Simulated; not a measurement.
A nudged elastic band was laid between two geometries of CH3 + ClH3Si (9 atoms, charge 0, multiplicity 2).

Theory: UKS CAM-B3LYP-D4/def2-SVP.

| Item | Value |
| --- | --- |
| movable images | 9 |
| climbing image | yes |
| spring | 5.0 eV/Å² |
| optimiser | quadratic models (default) |
| start path | through a guess of the saddle point |
| force threshold | 0.05 eV/Å |
| iteration limit | 60 |
| end points | relaxed |

Initial state:

```xyz
9
Properties=species:S:1:pos:R:3
Si 0.001 0.000 -0.284
Cl 0.001 0.002 1.783
H 1.403 0.001 -0.767
H -0.702 1.214 -0.767
H -0.700 -1.216 -0.765
C 0.000 0.000 5.180
H -0.590 -0.917 5.164
H 1.088 -0.053 5.163
H -0.499 0.969 5.166
```

Final state:

```xyz
9
Properties=species:S:1:pos:R:3
Si 0.001 0.000 -0.581
Cl -0.001 0.000 3.075
H 1.417 0.000 -1.042
H -0.708 1.227 -1.042
H -0.708 -1.227 -1.042
C 0.000 0.000 4.858
H -0.560 -0.872 5.216
H 1.035 -0.049 5.215
H -0.475 0.921 5.216
```

**Question.** What changes between the two ends?

**Answer.** Bonds broken: Si1–Cl2. Bonds formed: Cl2–C6. CH3 + ClH3Si becomes CH3Cl + H3Si.

**Question.** Give the energies along the band, and the barrier.

**Answer.** The run converged. The highest image is number 5 of 0 to 10, 1.30 eV above the first end and 0.39 eV above the last; the last end lies 0.91 eV above the first. A vibrational analysis at the climbing image gives one clearly imaginary mode, 473i cm⁻¹: a first-order saddle point.

```tsv
image	path coordinate (Å)	energy (eV)	Si1–Cl2 (Å)	Cl2–C6 (Å)
0	0.00	0.00	2.07	3.40
1	0.31	0.01	2.07	3.21
2	0.62	0.03	2.06	3.03
3	0.93	0.10	2.06	2.81
4	1.24	0.50	2.16	2.41
5	1.55	1.30	2.49	2.00
6	1.86	1.08	2.84	1.80
7	2.18	0.99	3.05	1.79
8	2.50	0.93	3.24	1.78
9	2.81	0.91	3.45	1.78
10	3.13	0.91	3.66	1.78
```

**Question.** What is the geometry of the highest image?

**Answer.** 
```xyz
9
Properties=species:S:1:pos:R:3
Si 0.000 0.000 -0.001
Cl 0.000 0.000 2.488
H 1.412 0.000 -0.473
H -0.705 1.222 -0.473
H -0.705 -1.222 -0.473
C 0.000 0.000 4.487
H -0.570 -0.889 4.772
H 1.055 -0.049 4.773
H -0.485 0.938 4.772
```

**Question.** What are the harmonic wavenumbers there?

**Answer.** 473i, 55, 75, 75, 319, 360, 360, 802, 802, 825, 945, 945, 1172, 1428, 1428, 2224, 2256, 2256, 3099, 3255, 3255 cm⁻¹.

Run time: 3.4 min on 4 threads of Intel(R) Xeon(R) Platinum 8259CL CPU @ 2.50GHz (Skylake/Cascade Lake) (shared host), peak memory 0.31 GiB.
